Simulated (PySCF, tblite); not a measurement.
**1-chloro-1-propene(Z) (C₃H₅Cl): isotopologues and vibrational averages**

How do isotopes change the rotational constants and shieldings of 1-chloro-1-propene(Z) (C₃H₅Cl) (`C/C=C\Cl`)?

Computed with tblite 0.8.0 (tight binding) and PySCF 2.14.0 (DFT, with response routines of our own); each step states its level. Atoms count from 0 throughout.

## 1. The starting structure

9 atoms, charge 0, multiplicity 1; geometry from: force field or distance geometry start.

Bonds of the start (Å): C0–C1 1.44, C0–H4 1.14, C0–H5 1.12, C0–H6 1.14, C1–C2 1.35, C1–H7 1.09, C2–Cl3 1.80, C2–H8 1.08.

## 2. GFN2-xTB relaxation, lowest of a short conformer search

Job settings and geometry (Å):

```
{"job": {"xc": "GFN2-xTB", "basis": "xTB", "kind": "relax"}, "charge": 0, "multiplicity": 1}
C     -1.082700    -0.076100     0.012700
C      0.264700    -0.569100    -0.091400
C      1.335800     0.243500    -0.018700
Cl     0.996600     2.014100     0.040700
H     -1.452500    -0.207300     1.083800
H     -1.210300     1.009600    -0.232600
H     -1.704800    -0.689200    -0.717900
H      0.538500    -1.626000    -0.102300
H      2.369000    -0.075300    -0.074900
```

Run with:

```console
OMP_NUM_THREADS=1 python ens_run.py task.json out
```

This one command runs the whole study; its stages follow in the order run.

The log of the run:

```text
step      E/eV     max force
  0    -366.78867    3.286
  1    -366.96829    2.223
  2    -367.04093    0.929
  3    -367.07703    0.530
  4    -367.10183    0.542
  5    -367.11395    0.446
  6    -367.12668    0.354
  7    -367.13372    0.215
  8    -367.13672    0.120
  9    -367.13792    0.102
 10    -367.13927    0.144
 11    -367.14107    0.156
 12    -367.14309    0.156
 13    -367.14471    0.140
 14    -367.14575    0.094
 15    -367.14644    0.086
 16    -367.14680    0.052
 17    -367.14693    0.030
 18    -367.14700    0.033
 19    -367.14707    0.035
 20    -367.14716    0.035
 21    -367.14723    0.024
 22    -367.14728    0.025
 23    -367.14733    0.025
 24    -367.14740    0.033
 25    -367.14751    0.038
 26    -367.14762    0.036
 27    -367.14774    0.036
 28    -367.14790    0.045
 29    -367.14820    0.073
 30    -367.14876    0.115
 31    -367.14959    0.136
 32    -367.15076    0.125
 33    -367.15192    0.075
 34    -367.15248    0.084
 35    -367.15275    0.057
 36    -367.15297    0.043
 37    -367.15307    0.038
 38    -367.15318    0.024
 39    -367.15323    0.021
 40    -367.15327    0.013
 41    -367.15329    0.013
 42    -367.15331    0.012
 43    -367.15333    0.009
 44    -367.15333    0.007
 45    -367.15334    0.006
 46    -367.15334    0.005
 47    -367.15334    0.006
 48    -367.15335    0.004
 49    -367.15335    0.004
```

Gain 0.365 eV; displacement 0.19 Å root mean square.

## 3. Tight optimisation and Hessian

Job settings and geometry (Å):

```
{"job": {"xc": "B3LYP", "basis": "pcSseg-1", "grid": 2, "temperatures": [200, 400], "kind": "geom"}, "charge": 0, "multiplicity": 1}
C     -1.135206    -0.109685     0.033345
C      0.297774    -0.512913     0.002814
C      1.337069     0.300549    -0.070496
Cl     1.205059     2.019141    -0.148237
H     -1.604064    -0.473145     0.947081
H     -1.237400     0.970507    -0.012848
H     -1.664504    -0.553369    -0.809092
H      0.496262    -1.575349     0.045164
H      2.359256    -0.041761    -0.088448
```

The log of the run:

```text
step   0  E = -15714.4353831 eV  max force = 0.81633
step   1  E = -15714.4668855 eV  max force = 0.12012
step   2  E = -15714.4677006 eV  max force = 0.01111
step   3  E = -15714.4677053 eV  max force = 0.00293
step   4  E = -15714.4677055 eV  max force = 0.00056
step   5  E = -15714.4677055 eV  max force = 0.00056
harmonic wavenumbers (cm-1): 118.6 224.0 408.9 563.5 712.1 747.3 936.8 953.3 1061.2 1093.7 1256.0 1343.9 1410.0 1473.3 1477.1 1698.1 3017.4 3066.6 3120.0 3135.6 3210.9
```

Run time: 7.3 min. Hardware: 1 thread of Arm Neoverse N1, shared host; peak memory 0.54 GiB.

## 4. Displacements along the modes, parent

Job settings and geometry (Å):

```
{"job": {"xc": "B3LYP", "basis": "pcSseg-1", "grid": 2, "temperatures": [200, 400], "kind": "vib", "mass_numbers": [12, 12, 12, 35, 1, 1, 1, 1, 1]}, "charge": 0, "multiplicity": 1}
C     -1.151991    -0.116087     0.033964
C      0.293336    -0.497939     0.002037
C      1.351785     0.300192    -0.071052
Cl     1.270796     2.055475    -0.149368
H     -1.627754    -0.487159     0.950858
H     -1.290429     0.966582    -0.013061
H     -1.688870    -0.571452    -0.808116
H      0.524002    -1.563589     0.043380
H      2.373370    -0.062047    -0.089360
```

The log of the run:

```text
mode    cm-1    km/mol   phi_rrr   E(+)/cm-1  E(-)/cm-1
  1    118.58     0.20      -5.9     110.27     111.16
  2    224.00     1.12     -50.9      39.26      41.83
  3    408.92     2.53       0.9      74.08      73.95
  4    563.52     2.06     -34.4     100.08     103.13
  5    712.07    56.77      -0.5     131.32     131.52
  6    747.32    51.79    -126.0     129.99     139.35
  7    936.77    23.56    -147.5     163.52     174.23
  8    953.31     0.65       0.7     173.11     173.13
  9   1061.20     0.60       0.0     191.38     191.54
 10   1093.68     0.59     -53.6     195.43     198.72
 11   1256.02     0.43     -13.0     226.07     227.06
 12   1343.95    36.23     -13.4     242.33     242.44
 13   1410.00     5.24    -101.7     250.33     257.78
 14   1473.33     7.88     -52.0     263.25     267.18
 15   1477.14    11.00       6.0     266.19     265.70
 16   1698.11    20.75    -368.4     293.01     319.43
 17   3017.42    17.77    1138.9     586.13     504.19
 18   3066.57    12.14      -5.1     554.78     555.22
 19   3119.99     1.57   -1238.2     519.73     608.83
 20   3135.57     8.12    -879.1     535.92     598.90
 21   3210.91     5.91   -1923.5     514.21     652.43
```

It took 7.6 min on 1 thread of Arm Neoverse N1, shared host; peak memory 0.54 GiB.

## 5. Displacements along the modes, 13C at atom 2

The job, as its differences from that of step 4:

```diff
@@ -1,2 +1,2 @@
-{"job": {"xc": "B3LYP", "basis": "pcSseg-1", "grid": 2, "temperatures": [200, 400], "kind": "vib", "mass_numbers": [12, 12, 12, 35, 1, 1, 1, 1, 1]}, "charge": 0, "multiplicity": 1}
+{"job": {"xc": "B3LYP", "basis": "pcSseg-1", "grid": 2, "temperatures": [200, 400], "kind": "vib", "mass_numbers": [12, 12, 13, 35, 1, 1, 1, 1, 1]}, "charge": 0, "multiplicity": 1}
 C     -1.151991    -0.116087     0.033964
```

The log of the run:

```text
mode    cm-1    km/mol   phi_rrr   E(+)/cm-1  E(-)/cm-1
  1    118.55     0.20      -5.9     110.36     111.25
  2    223.40     1.09     -50.7      39.15      41.72
  3    403.71     2.22      -0.8      73.00      73.13
  4    560.03     2.06      34.0     102.47      99.47
  5    707.99    56.97      -0.5     130.66     130.85
  6    728.54    50.09    -124.4     126.67     135.90
  7    932.53    23.89    -144.5     162.86     173.37
  8    950.40     0.47      -0.7     172.61     172.59
  9   1061.10     0.63       0.0     191.36     191.52
 10   1092.45     0.45     -55.8     195.13     198.58
 11   1254.92     0.61     -12.7     225.87     226.85
 12   1336.24    34.00     -11.9     241.05     241.04
 13   1408.99     4.51    -103.5     250.12     257.65
 14   1472.27     8.48      52.0     267.00     263.05
 15   1477.14    11.01       4.6     266.14     265.75
 16   1675.44    17.67    -338.8     289.96     314.22
 17   3017.42    17.78   -1138.9     504.19     586.13
 18   3066.57    12.14      -5.1     554.78     555.22
 19   3119.96     1.58   -1235.3     519.81     608.71
 20   3135.47     8.00     858.0     598.08     536.61
 21   3200.45     5.83   -1904.4     512.94     649.79
```

Wall time 7.9 min (1 thread of Arm Neoverse N1, shared host); peak memory 0.56 GiB.

## 6. Displacements along the modes, 2H at atom 5

The job, as its differences from that of step 5:

```diff
@@ -1,2 +1,2 @@
-{"job": {"xc": "B3LYP", "basis": "pcSseg-1", "grid": 2, "temperatures": [200, 400], "kind": "vib", "mass_numbers": [12, 12, 13, 35, 1, 1, 1, 1, 1]}, "charge": 0, "multiplicity": 1}
+{"job": {"xc": "B3LYP", "basis": "pcSseg-1", "grid": 2, "temperatures": [200, 400], "kind": "vib", "mass_numbers": [12, 12, 12, 35, 1, 2, 1, 1, 1]}, "charge": 0, "multiplicity": 1}
 C     -1.151991    -0.116087     0.033964
```

The log of the run:

```text
mode    cm-1    km/mol   phi_rrr   E(+)/cm-1  E(-)/cm-1
  1    104.96     0.11      -5.2      86.09      86.92
  2    214.98     1.09     -49.5      37.65      40.18
  3    405.72     2.80      -0.9      73.41      73.53
  4    529.65     0.97     -13.8      94.83      96.30
  5    709.23    56.79      -0.5     130.75     130.95
  6    733.41    51.02    -146.0     126.78     137.63
  7    909.83     5.93      61.5     166.30     161.68
  8    951.08     0.74      -0.6     172.64     172.59
  9    982.20    19.15      92.5     180.09     173.70
 10   1024.86     0.18      -0.3     184.73     184.89
 11   1231.11     0.34     -43.4     220.85     223.68
 12   1296.41     7.46       0.0     233.50     233.51
 13   1314.44    21.72     -35.7     236.05     237.90
 14   1356.05    18.55      -0.9     244.22     244.87
 15   1446.46    10.15     -76.6     257.61     263.36
 16   1695.72    19.46     379.1     319.40     292.22
 17   2281.10     2.73   -1218.4     369.76     457.39
 18   3034.10    16.94    1322.2     596.31     501.30
 19   3066.37    11.96      13.0     555.47     554.46
 20   3131.18     4.93   -1898.9     500.90     637.11
 21   3210.91     5.85   -1924.1     514.19     652.45
```

It took 7.7 min on 1 thread of Arm Neoverse N1, shared host; peak memory 0.54 GiB.

## 7. Displacements along the modes, 13C at atom 2, 2H at atom 7

The job, as its differences from that of step 6:

```diff
@@ -1,2 +1,2 @@
-{"job": {"xc": "B3LYP", "basis": "pcSseg-1", "grid": 2, "temperatures": [200, 400], "kind": "vib", "mass_numbers": [12, 12, 12, 35, 1, 2, 1, 1, 1]}, "charge": 0, "multiplicity": 1}
+{"job": {"xc": "B3LYP", "basis": "pcSseg-1", "grid": 2, "temperatures": [200, 400], "kind": "vib", "mass_numbers": [12, 12, 13, 35, 1, 1, 1, 2, 1]}, "charge": 0, "multiplicity": 1}
 C     -1.151991    -0.116087     0.033964
```

The log of the run:

```text
mode    cm-1    km/mol   phi_rrr   E(+)/cm-1  E(-)/cm-1
  1    118.52     0.20       5.9     111.58     110.69
  2    223.19     1.09      50.6      41.68      39.11
  3    389.52     0.94       0.8      70.47      70.34
  4    551.64     1.92     -33.5      97.97     100.93
  5    599.47    35.62      -0.6     109.74     109.87
  6    705.91    44.82     -93.8     123.74     130.73
  7    865.96     1.22     -84.2     152.99     159.16
  8    868.55    14.86       0.2     159.18     159.29
  9   1011.49    33.64      52.1     184.06     180.34
 10   1054.23     0.22      -0.1     190.35     190.19
 11   1107.81     4.98     -53.6     198.17     201.34
 12   1305.44    20.96     -22.0     235.68     236.58
 13   1406.69     3.94    -108.7     249.59     257.41
 14   1472.22     8.89     -52.7     263.02     267.02
 15   1476.84    10.54      -4.9     265.69     266.10
 16   1657.78    20.76     349.2     311.48     286.38
 17   2310.95     2.54   -1218.2     375.19     462.65
 18   3017.46    17.53   -1138.6     504.21     586.12
 19   3066.57    12.17      -5.1     554.78     555.22
 20   3124.66     4.85    1536.6     622.07     511.60
 21   3199.02     4.72   -1966.9     510.70     652.02
```

Wall time 7.3 min (1 thread of Arm Neoverse N1, shared host); peak memory 0.6 GiB.

## 8. Vibrational averages by isotopologue

Job settings and geometry (Å):

```
{"job": {"xc": "B3LYP", "basis": "pcSseg-1", "grid": 2, "temperatures": [200, 400], "kind": "iso"}, "charge": 0, "multiplicity": 1}
C     -1.151991    -0.116087     0.033964
C      0.293336    -0.497939     0.002037
C      1.351785     0.300192    -0.071052
Cl     1.270796     2.055475    -0.149368
H     -1.627754    -0.487159     0.950858
H     -1.290429     0.966582    -0.013061
H     -1.688870    -0.571452    -0.808116
H      0.524002    -1.563589     0.043380
H      2.373370    -0.062047    -0.089360
```

The log of the run:

```text
parent
  Be/MHz 14381.456 3513.615 2873.98
  B0/MHz 14246.949 3502.321 2859.03
  ZPE/cm-1 15514.2
  <sigma>(0 K)/ppm 160.261 40.636 41.262 717.795 29.207 28.468 29.204 25.290 25.029
13C at atom 2
  Be/MHz 14050.737 3513.612 2860.523
  B0/MHz 13920.207 3502.532 2845.711
  ZPE/cm-1 15471.8
  <sigma>(0 K)/ppm 160.268 40.674 41.302 718.010 29.208 28.469 29.204 25.292 25.033
2H at atom 5
  Be/MHz 13479.566 3480.672 2814.558
  B0/MHz 13346.191 3470.897 2801.074
  ZPE/cm-1 14814.9
  <sigma>(0 K)/ppm 160.537 40.648 41.327 717.971 29.227 28.584 29.224 25.294 25.031
13C at atom 2, 2H at atom 7
  Be/MHz 13305.191 3421.407 2768.209
  B0/MHz 13189.653 3409.59 2753.553
  ZPE/cm-1 14767.0
  <sigma>(0 K)/ppm 160.399 41.069 41.380 719.069 29.213 28.474 29.209 25.382 25.032
```

Rotational constants (MHz) at equilibrium and in the ground state:

```tsv
isotopologue	Be	B0	zero-point change (cm⁻¹)
parent	14381.5, 3513.6, 2874.0	14246.9, 3502.3, 2859.0	0.0
13C at atom 2	14050.7, 3513.6, 2860.5	13920.2, 3502.5, 2845.7	-42.4
2H at atom 5	13479.6, 3480.7, 2814.6	13346.2, 3470.9, 2801.1	-699.3
13C at atom 2, 2H at atom 7	13305.2, 3421.4, 2768.2	13189.7, 3409.6, 2753.6	-747.2
```

Shieldings of the first species (ppm): at equilibrium, the vibrational parts at 0 K, and the averages:

```tsv
atom	equilibrium	anharmonic	harmonic	0 K	200 K	400 K
C0	164.91	1.67	-6.32	160.26	160.06	159.62
C1	44.97	-0.77	-3.56	40.64	40.67	40.51
C2	44.96	-1.67	-2.03	41.26	40.79	39.87
Cl3	739.81	-6.72	-15.30	717.80	714.40	707.25
H4	29.90	0.32	-1.01	29.21	29.16	29.07
H5	29.12	0.29	-0.94	28.47	28.48	28.49
H6	29.90	0.32	-1.01	29.20	29.15	29.06
H7	25.79	-0.09	-0.41	25.29	25.27	25.22
H8	25.53	-0.12	-0.38	25.03	25.02	24.98
```

Isotope effects on the shieldings at 0 K (ppb; positive means more shielded):

```tsv
atom	13C at atom 2	2H at atom 5	13C at atom 2, 2H at atom 7
C0	7	276	138
C1	39	12	433
C2	40	64	117
Cl3	215	176	1274
H4	0	19	6
H5	0	116	6
H6	0	20	6
H7	2	4	92
H8	3	1	2
```

## 9. What came out

```
                   quantity                        value
                point group                           Cs
    B0 of the first species  14246.9, 3502.3, 2859.0 MHz
          zero-point energy                   15514 cm⁻¹
zero-point change of σ(Cl3)                   -22.02 ppm
```

**Reading.** Zero-point motion changes the shielding of Cl3 most, by -22.02 ppm. The lowest mode is soft, where perturbation theory is least sure. Internal rotors are held in one well.
